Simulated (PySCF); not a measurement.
An unknown is described by computed data only.

Elements present: C, Cl and H. Monoisotopic mass: 102.0236 u.

- UV, strongest line: among the 6 lowest singlet transitions: S3 at 7.33 eV (169 nm, f = 0.069) [TDDFT PBE0/def2-SVPD]
- Polarisability: 69.4 au [PBE0/def2-SVPD]
- 13C NMR: chemical shifts (computed TMS as zero) by class: 70.6 (1 C), 30.3 (1 C), 24.3 (1 C), 18.1 (1 C), 13.9 (1 C) ppm [GIAO PBE0/pcSseg-1]
- Triplet: lowest triplet excitation (Tamm–Dancoff): 6.56 eV [TDA PBE0/def2-SVPD]
- NMR, other nuclei: isotropic shieldings of nuclei other than C and H, by class: 890 (1 Cl) ppm [GIAO PBE0/pcSseg-1]
- Rotational structure: rotational constants A, B, C: 5.731, 2.007, 1.792 GHz [GFN2-xTB]

Electronic properties: PySCF, gas phase, density fitting. Levels stand in brackets. Geometry: GFN2-xTB; no solvent, vibrations or thermal averaging. NMR values are class means; diastereotopic atoms form classes of their own.

Problem. Which formula fits the mass and the elements?

Solution. C5H7Cl (calculated 102.0236). No other formula that holds each of these elements comes within 0.0003 u with a fitting electron parity and a possible valence count.

Problem. Propose a structure and show how it fits.

Solution. Numbering: `[CH3:1][C@@:2]12[CH2:3][C@@H:4]1[C@@H:5]2[Cl:6]`. Its formula, C5H7Cl, gives 2 degrees of unsaturation: 2 rings and 0 π bonds in the structure found. 5 carbons fall into 5 classes; from least to most shielded: sp3 C–Cl carbon [C5] (70.6 ppm), three-membered-ring carbon [C3] (30.3 ppm), sp3 carbon at a ring junction [C2] (24.3 ppm), sp3 carbon at a ring junction [C4] (18.1 ppm), methyl carbon [C1] (13.9 ppm). The other shieldings belong to: 890 ppm, alkyl chlorine [Cl6]. The optimised geometry has point group C1 and is an asymmetric top. Structure: `C[C@@]12C[C@@H]1[C@@H]2Cl`. Computed isomers that give other values at the same levels: `ClC1=CCCC1` (rotational constant A: 7.284 GHz; this holds for the one conformer computed); `ClC12CC(C1)C2` (rotational constant A: 6.302 GHz; this holds for the one conformer computed); `C=CCC(=C)Cl` (13C chemical shifts (computed TMS as zero) by class: 155.7 (1 C), 144.2 (1 C), 122.1 (1 C), 118.2 (1 C), 51.2 (1 C) ppm). The assignments are read from this structure; whether some other isomer fits the data as well wasn't checked. The mirror image fits equally.

Run times: 5 timed runs behind this (inputs of 13 atoms) took 13 to 37 s of wall time each (median 18 s), on one thread of Intel Xeon Platinum 8375C or Intel Xeon Platinum 8488C (where recorded). Of these: PBE0/pcSseg-1 NMR shielding (2 runs), 13 to 15 s each; TDDFT PBE0/def2-SVPD, 18 s. This isn't a like-for-like benchmark. Some hosts were shared with other jobs.
